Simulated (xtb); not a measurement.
C4H4N, quartet, at a GFN2-xTB geometry of the parent state (a state made from the parent by changing its charge; the spin is typed, not shown lowest).

Input for xtb:
```
$ xtb mol.xyz --gfn 0 --chrg 0 --uhf 3 --json

# file mol.xyz
9

H     -0.00206189     0.03049081     2.12624397
N     -0.00126690     0.06226066     1.11454632
C     -0.00536836     1.24878006     0.38025704
C      0.00402321    -1.07819475     0.34249460
C     -0.00216324     0.74976132    -0.93377641
C      0.00353821    -0.66177312    -0.96168226
H      0.00762357    -2.07251365     0.77880786
H     -0.00381748     1.36563644    -1.83533637
H      0.00694517    -1.31087927    -1.83529748
```

Task: What does this run give for the total energy, partial charges in atom order?

Result: 
```yaml
total_energy: -13.3092 Eh
partial_charges_in_atom_order: H1 0.32, N2 -0.72, C3 0.12, C4 0.21, C5 0.00, C6 -0.14, H7 0.05, H8 0.07, H9 0.09
```
